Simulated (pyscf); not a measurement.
F–SiH₂–O–SiH₃ + HO–SiH₃ + HF → H₃Si–O–SiH₂–O–SiH₃ + HF + HF, a multi-bond step (singlet surface; F–Si, H–O, F–H broken, O–Si, F–H, F–H formed). PySCF, gas phase, ωB97X-D3(BJ)/def2-SVP geometries. Energies in eV from the separated reactants.

Small-basis levels: PySCF, no dispersion term, spherical d functions. 

**Question.** Quick HF/STO-3G single points give ΔE‡ = -0.35 eV and ΔE = +0.31 eV. What does ωB97M-D3(BJ)/def2-TZVP give, and how far is the quick result from it?

**Answer.** ωB97M-D3(BJ)/def2-TZVP gives ΔE‡ = 0.26 eV and ΔE = +0.28 eV. HF/STO-3G lies 0.61 eV under it in the barrier and 0.03 eV over it in the reaction energy, so on this step it does not hold to within 0.13 eV. ωB97M-D3(BJ)/def2-TZVP has limits of its own. On the reactant side the descent ends in an adduct with a O–Si contact, 0.00 eV over the separated species and 0.18 eV under the saddle at ωB97X-D3(BJ)/def2-TZVP. On the product side the descent ends in a bound adduct (not fully relaxed), 0.73 eV under the separated species and 0.71 eV under the saddle at ωB97X-D3(BJ)/def2-TZVP. At ωB97M-D3(BJ) the saddle lies under the separated products, which points to a path from their complex (located at ωB97X-D3(BJ) alone), and parting the products costs more than the saddle. What is counted as formed (O–Si) is already present as a longer contact in the reactant adduct; forming that adduct is a step of its own. This is the saddle that the search found; another between the same sides may lie lower.
